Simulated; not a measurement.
The same path of AlH₄N (6 atoms, charge 0, multiplicity 1) was run twice with different band settings. Lost on the way: Al1–H5. Made: N2–H5.

All numbers below come from RKS PBE-D4/def2-SVP.

Relaxed end points:

```xyz
6
Properties=species:S:1:pos:R:3
Al 0.566 0.031 0.063
N 0.967 -0.035 1.801
H 0.288 -0.136 2.560
H 1.911 0.020 2.190
H 1.778 0.195 -0.964
H -0.975 -0.075 -0.343
```

```xyz
6
Properties=species:S:1:pos:R:3
Al -0.011 -0.037 -0.698
N 1.291 -0.079 1.140
H 0.925 -0.767 1.816
H 1.253 0.832 1.623
H 2.283 -0.302 0.983
H -1.206 0.354 0.442
```

Common settings: movable images 9; climbing image yes; spring 5.0 eV/Å²; optimiser quadratic models (default); start path through a guess of the saddle point; iteration limit 60; end points relaxed.

| run | force threshold |
| --- | --- |
| 1 | 0.03 eV/Å |
| 2 | 0.2 eV/Å |

Q: What does each run give, and how far can it be trusted?

A: Run 1: converged after 15 iterations, highest image 2.670 eV above the first end. A vibrational analysis at the climbing image gives one clearly imaginary mode, 1289i cm⁻¹: a first-order saddle point.
Run 2: converged after 12 iterations, highest image 2.675 eV above the first end. The threshold of 0.2 eV/Å is loose, so the images may lie well off the minimum-energy path. The order of the point at the top wasn't checked.
The orbitals stay closed-shell, which can raise the energy where a bond breaks towards radicals; this wasn't checked here.

Wall-clock times: PBE-D4/def2-SVP relaxation (2 runs, 6 atoms), 7 to 23 s each; PBE-D4/def2-SVP vibrational analysis, 23 s; PBE-D4/def2-SVP path search (2 runs, 6 atoms), 1.8 to 2.2 min each. They ran on one thread of Arm Neoverse V1. This isn't a like-for-like benchmark. The hosts were shared, so the times are rough. The program was a development build.
